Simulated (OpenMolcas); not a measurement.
# BNH4 (SMILES BN): a chain of runs

Wanted: a single-point energy (UHF/STO-3G), then a single-point energy (CASSCF(2,2)/STO-3G), then the energy (CASPT2(2,2)/STO-3G), then the energy (SC-NEVPT2(2,2)/STO-3G), then a single-point energy (MRCI(2,2)/STO-3G) of BNH4. 

The results are computed with OpenMolcas 26.06.

### Step 1. The structure to begin with

BNH4: 6 atoms, total charge 0, spin state singlet. As SMILES, `BN`. The N2–H5 distance was set to 1.760 Å, away from the relaxed value. At this shape a bond of the SMILES string is far longer than usual.

Bond lengths: B1–N2 1.385 Å, B1–H3 1.197 Å, B1–H4 1.197 Å, N2–H6 1.006 Å. Angles: B1–N2–H6 123.2°, N2–B1–H3 119.0°, N2–B1–H4 119.0°, H3–B1–H4 122.0°. A long bond or contact: N2–H5 1.760 Å.

### Step 2. A single-point energy at UHF/STO-3G (run 1)

Input file step1.input:

```
* BH4N Hartree-Fock
>>> EXPORT MOLCAS_PRINT=2

&gateway
  baslib=$CurrDir
  coord
  6
  angstrom
  B        0.072581      -1.156840       0.523117
  N        0.346881       0.200160       0.559517
  H        0.426581      -1.845240       1.436217
  H       -0.511219      -1.605940      -0.420483
  H       -0.121600       1.313700      -0.720800
  H        0.832781       0.644160       1.320017
  basis=STO-3G
  group=NoSym

&seward

&scf
  uhf
  scramble=0.25
  prorbitals=1 1
```

The basis set STO-3G is read from a file made from the Basis Set Exchange's data (not shown).

Command:

```
$ export MOLCAS_MEM=1860
$ pymolcas step1.input > step1.log
```

Standard output:

```text
--- Start Module: gateway ---
[...]
--- Stop Module: gateway /rc=_RC_ALL_IS_WELL_ ---
--- Start Module: seward ---
[...]
      Basis functions           14
--- Stop Module: seward /rc=_RC_ALL_IS_WELL_ ---
--- Start Module: scf ---
[...]
       Convergence after  24 Iterations
[...]
::    Total SCF energy                                -80.2969917200
[...]
      Total spin, S                                     0.4720463642
[...]
      Total electronic charge=   16.000000
      Total            charge=   -0.000000
[...]
      Dipole Moment (debye):
      Origin of the operator (angstrom)=    0.2165   -0.3938    0.5241
                   X=  4.9924E-01               Y=  1.3551E+00               Z=  4.6264E-01           Total=  1.5164E+00
      Quadrupole Moment (debye*angstrom):
[...]
--- Stop Module: scf /rc=_RC_ALL_IS_WELL_ ---
[...]
```

It took 1.6 s on 1 thread of Arm Neoverse V2, shared host; peak memory 0.37 GiB.

### Step 3. The energy at CASSCF(2,2)/STO-3G (run 2)

Input file step2.input:

```
&gateway
baslib=$CurrDir
coord
6
angstrom
B        0.072581      -1.156840       0.523117
N        0.346881       0.200160       0.559517
H        0.426581      -1.845240       1.436217
H       -0.511219      -1.605940      -0.420483
H       -0.121600       1.313700      -0.720800
H        0.832781       0.644160       1.320017
basis=STO-3G
group=NoSym
&seward
&rasscf
fileorb=$CurrDir/step1.UnaOrb
spin=1
nactel=2 0 0
inactive=7
ras2=2
orblisting=Nothing
```

The basis set STO-3G is read from a file made from the Basis Set Exchange's data (not shown).

Command:

```
$ export MOLCAS_MEM=1860
$ pymolcas step2.input > step2.log
```

Standard output:

```text
--- Start Module: gateway ---
[...]
--- Stop Module: gateway /rc=_RC_ALL_IS_WELL_ ---
--- Start Module: seward ---
[...]
      Basis functions           14
--- Stop Module: seward /rc=_RC_ALL_IS_WELL_ ---
--- Start Module: rasscf ---
[...]
      Number of active orbitals                  2
[...]
      Spin quantum number                      0.0
[...]
      Active orbitals                            2
[...]
      Number of CSFs                             3
[...]
      Number of root(s) required                 1
[...]
      Convergence after  9 iterations
[...]
      printout of CI-coefficients larger than  0.05 for root  1
      energy=     -80.335578
      conf/sym  11     Coeff  Weight
             1  20  -0.93842 0.88063
             3  02   0.34551 0.11937
      Natural orbitals and occupation numbers for root  1
      sym 1:   1.761252   0.238748
      ************************************************************************************************************************
      *                                                    Final results                                                     *
[...]
::    RASSCF root number  1 Total energy:    -80.33557782
[...]
      Total electronic charge=   16.000000
      Total            charge=   -0.000000
[...]
      Dipole Moment (debye):
      Origin of the operator (angstrom)=    0.2165   -0.3938    0.5241
                   X=  4.6430E-01               Y=  1.3806E+00               Z=  3.8765E-01           Total=  1.5073E+00
      Quadrupole Moment (debye*angstrom):
[...]
--- Stop Module: rasscf /rc=_RC_ALL_IS_WELL_ ---
[...]
```

Wall time 1.4 s (1 thread of Arm Neoverse V2, shared host); peak memory 0.37 GiB.

### Step 4. The energy at CASPT2(2,2)/STO-3G (run 3)

Input file step3.input:

```
* BH4N CASPT2

&GATEWAY
  BASLIB=$CurrDir
  COORD
  6
  angstrom
  B        0.072581      -1.156840       0.523117
  N        0.346881       0.200160       0.559517
  H        0.426581      -1.845240       1.436217
  H       -0.511219      -1.605940      -0.420483
  H       -0.121600       1.313700      -0.720800
  H        0.832781       0.644160       1.320017
  BASIS=STO-3G
  GROUP=NoSym

&SEWARD

&RASSCF
  FILEORB=$CurrDir/step2.RasOrb
  SPIN=1
  NACTEL=2 0 0
  INACTIVE=7
  RAS2=2
  ORBLISTING=Nothing

&CASPT2
  IMAGINARY=0.1
  FROZEN=2
```

The basis set STO-3G is read from a file made from the Basis Set Exchange's data (not shown).

Command:

```
$ export MOLCAS_MEM=1860
$ pymolcas step3.input > step3.log
```

Standard output:

```text
--- Start Module: gateway ---
[...]
--- Stop Module: gateway /rc=_RC_ALL_IS_WELL_ ---
[...]
      Basis functions           14
[...]
--- Start Module: rasscf ---
[...]
      Number of active orbitals                  2
[...]
      Spin quantum number                      0.0
[...]
      Active orbitals                            2
[...]
      Number of CSFs                             3
[...]
      Number of root(s) required                 1
[...]
      Convergence after  4 iterations
[...]
      printout of CI-coefficients larger than  0.05 for root  1
      energy=     -80.335578
      conf/sym  11     Coeff  Weight
             1  20  -0.93842 0.88063
             3  02   0.34550 0.11937
      Natural orbitals and occupation numbers for root  1
      sym 1:   1.761253   0.238747
      ************************************************************************************************************************
      *                                                    Final results                                                     *
[...]
::    RASSCF root number  1 Total energy:    -80.33557782
[...]
      Total electronic charge=   16.000000
      Total            charge=   -0.000000
[...]
      Dipole Moment (debye):
      Origin of the operator (angstrom)=    0.2165   -0.3938    0.5241
                   X=  4.6433E-01               Y=  1.3807E+00               Z=  3.8766E-01           Total=  1.5073E+00
      Quadrupole Moment (debye*angstrom):
[...]
--- Stop Module: rasscf /rc=_RC_ALL_IS_WELL_ ---
--- Start Module: caspt2 ---
[...]
 ###    WARNING: User changed nr of frozen orbitals.                         ###
 ###############################################################################
[...]
      E2 (Variational):          -0.0818517803
      Total energy:             -80.4174295964
[...]
      Reference weight:           0.96446
[...]
::    CASPT2 Root  1     Total energy:    -80.41742960
[...]
--- Stop Module: caspt2 /rc=_RC_ALL_IS_WELL_ ---
[...]
```

Run time: 1.4 s. Hardware: 1 thread of Arm Neoverse V2, shared host; peak memory 0.37 GiB.

### Step 5. The energy at SC-NEVPT2(2,2)/STO-3G (run 4)

Input file step4.input:

```
&GATEWAY
BasLib=$CurrDir
Coord
6
angstrom
B        0.072581      -1.156840       0.523117
N        0.346881       0.200160       0.559517
H        0.426581      -1.845240       1.436217
H       -0.511219      -1.605940      -0.420483
H       -0.121600       1.313700      -0.720800
H        0.832781       0.644160       1.320017
Basis=STO-3G
Group=NoSym
&SEWARD
&RASSCF
FileOrb=$CurrDir/step2.RasOrb
Spin=1
Nactel=2 0 0
Inactive=7
Ras2=2
OrbListing=Nothing
&CASPT2
SC-NEVPT2
Frozen=2
```

The basis set STO-3G is read from a file made from the Basis Set Exchange's data (not shown).

Command:

```
$ export MOLCAS_MEM=1860
$ pymolcas step4.input > step4.log
```

Standard output:

```text
--- Start Module: gateway ---
[...]
--- Stop Module: gateway /rc=_RC_ALL_IS_WELL_ ---
[...]
      Basis functions           14
[...]
--- Start Module: rasscf ---
[...]
      Number of active orbitals                  2
[...]
      Spin quantum number                      0.0
[...]
      Active orbitals                            2
[...]
      Number of CSFs                             3
[...]
      Number of root(s) required                 1
[...]
      Convergence after  4 iterations
[...]
      printout of CI-coefficients larger than  0.05 for root  1
      energy=     -80.335578
      conf/sym  11     Coeff  Weight
             1  20  -0.93842 0.88063
             3  02   0.34550 0.11937
      Natural orbitals and occupation numbers for root  1
      sym 1:   1.761253   0.238747
      ************************************************************************************************************************
      *                                                    Final results                                                     *
[...]
::    RASSCF root number  1 Total energy:    -80.33557782
[...]
      Total electronic charge=   16.000000
      Total            charge=   -0.000000
[...]
      Dipole Moment (debye):
      Origin of the operator (angstrom)=    0.2165   -0.3938    0.5241
                   X=  4.6433E-01               Y=  1.3807E+00               Z=  3.8766E-01           Total=  1.5073E+00
      Quadrupole Moment (debye*angstrom):
[...]
--- Stop Module: rasscf /rc=_RC_ALL_IS_WELL_ ---
--- Start Module: caspt2 ---
[...]
 ###    WARNING: User changed nr of frozen orbitals.                         ###
 ###############################################################################
[...]
      E2 (Variational):          -0.0811023744
[...]
      E2 (Variational):          -0.0809812962
      Total energy:             -80.4165591122
[...]
      Reference weight:           0.96489
[...]
::    SC-NEVPT2 Root  1     Total energy:    -80.41655911
[...]
--- Stop Module: caspt2 /rc=_RC_ALL_IS_WELL_ ---
[...]
```

Run time: 1.4 s. Hardware: 1 thread of Arm Neoverse V2, shared host; peak memory 0.37 GiB.

### Step 6. A single-point energy at MRCI(2,2)/STO-3G (run 5)

Input file step5.input:

```
>>> EXPORT MOLCAS_PRINT=2

&gateway
 baslib = $CurrDir
 coord
 6
 angstrom
 B        0.072581      -1.156840       0.523117
 N        0.346881       0.200160       0.559517
 H        0.426581      -1.845240       1.436217
 H       -0.511219      -1.605940      -0.420483
 H       -0.121600       1.313700      -0.720800
 H        0.832781       0.644160       1.320017
 basis = STO-3G
 group = NoSym

&seward

&rasscf
 fileorb = $CurrDir/step2.RasOrb
 spin = 1
 nactel = 2 0 0
 inactive = 7
 ras2 = 2
 orblisting = Nothing

&motra
 lumorb
 frozen = 2

&guga
 electrons = 12
 spin = 1
 inactive = 5
 active = 2
 ciall = 1

&mrci
 sdci
```

The basis set STO-3G is read from a file made from the Basis Set Exchange's data (not shown).

Command:

```
$ export MOLCAS_MEM=1860
$ pymolcas step5.input > step5.log
```

Standard output:

```text
--- Start Module: gateway ---
[...]
--- Stop Module: gateway /rc=_RC_ALL_IS_WELL_ ---
[...]
      Basis functions           14
[...]
      Number of active orbitals                  2
[...]
      Spin quantum number                      0.0
[...]
      Active orbitals                            2
[...]
      Number of CSFs                             3
[...]
      Number of root(s) required                 1
[...]
      Convergence after  4 iterations
[...]
      printout of CI-coefficients larger than  0.05 for root  1
      energy=     -80.335578
      conf/sym  11     Coeff  Weight
             1  20  -0.93842 0.88063
             3  02   0.34550 0.11937
      Natural orbitals and occupation numbers for root  1
      sym 1:   1.761253   0.238747
      ************************************************************************************************************************
      *                                                    Final results                                                     *
[...]
::    RASSCF root number  1 Total energy:    -80.33557782
[...]
      Dipole Moment (debye):
      Origin of the operator (angstrom)=    0.2165   -0.3938    0.5241
                   X=  4.6433E-01               Y=  1.3807E+00               Z=  3.8766E-01           Total=  1.5073E+00
      Quadrupole Moment (debye*angstrom):
[...]
      *** WARNING: Default frozen orbitals is overwritten by user input.
      *** Default values:   2
[...]
--- Start Module: guga ---
[...]
--- Stop Module: guga /rc=_RC_ALL_IS_WELL_ ---
--- Start Module: mrci ---
[...]
       (But an ACPF correction will be computed)
       USE THE DEFAULT ACPF G-VALUE GFAC=  0.16666666666666666
[...]
                      CI ENERGY:   -80.43862489
[...]
                ACPF CORRECTION:    -0.00611332
[...]
      Total electronic charge=   16.000000
      Total            charge=    0.000000
[...]
     ACPF CORRECTION:     -0.00611332
[...]
  CI State   1     Total energy:    -80.43862489     QDav:     -0.00742407     QACPF:     -0.00611332
[...]
--- Stop Module: mrci /rc=_RC_ALL_IS_WELL_ ---
[...]
```

Run time: 1.4 s. Hardware: 1 thread of Arm Neoverse V2, shared host; peak memory 0.37 GiB.

### Step 7. What came out

| quantity | value |
| --- | --- |
| run 1, UHF/STO-3G: total energy | -80.29699 Eh |
| run 1, UHF/STO-3G: dipole moment | 1.52 D |
| run 1, UHF/STO-3G: HOMO energy | -9.32 eV |
| run 1, UHF/STO-3G: LUMO energy | 6.60 eV |
| run 1, UHF/STO-3G: HOMO–LUMO gap | 15.93 eV |
| run 1, UHF/STO-3G: ⟨S²⟩ | 0.695 |
| run 2, CASSCF(2,2)/STO-3G: total energy | -80.33558 Eh |
| run 2, CASSCF(2,2)/STO-3G: dipole moment (CASSCF density) | 1.51 D |
| run 3, CASPT2(2,2)/STO-3G: total energy | -80.41743 Eh |
| run 3, CASPT2(2,2)/STO-3G: dipole moment (CASSCF density) | 1.51 D |
| run 4, SC-NEVPT2(2,2)/STO-3G: total energy | -80.41656 Eh |
| run 4, SC-NEVPT2(2,2)/STO-3G: dipole moment (CASSCF density) | 1.51 D |
| run 5, MRCI(2,2)/STO-3G: total energy | -80.43862 Eh |
| run 5, MRCI(2,2)/STO-3G: dipole moment (CASSCF density) | 1.51 D |

**Reading.** ⟨S²⟩ (run 1, UHF/STO-3G) is 0.69 where a pure singlet has 0.00: the reference is spin-contaminated. Mulliken charges (run 1, UHF/STO-3G) run from -0.33 on N2 to +0.25 on B1. Mulliken charges (run 2, CASSCF(2,2)/STO-3G) run from -0.34 on N2 to +0.26 on B1. Mulliken charges (run 3, CASPT2(2,2)/STO-3G) of the CASSCF density run from -0.34 on N2 to +0.26 on B1; they depend strongly on the basis. Mulliken charges (run 4, SC-NEVPT2(2,2)/STO-3G) of the CASSCF density run from -0.34 on N2 to +0.26 on B1. Mulliken charges (run 5, MRCI(2,2)/STO-3G) of the CASSCF density run from -0.34 on N2 to +0.26 on B1.
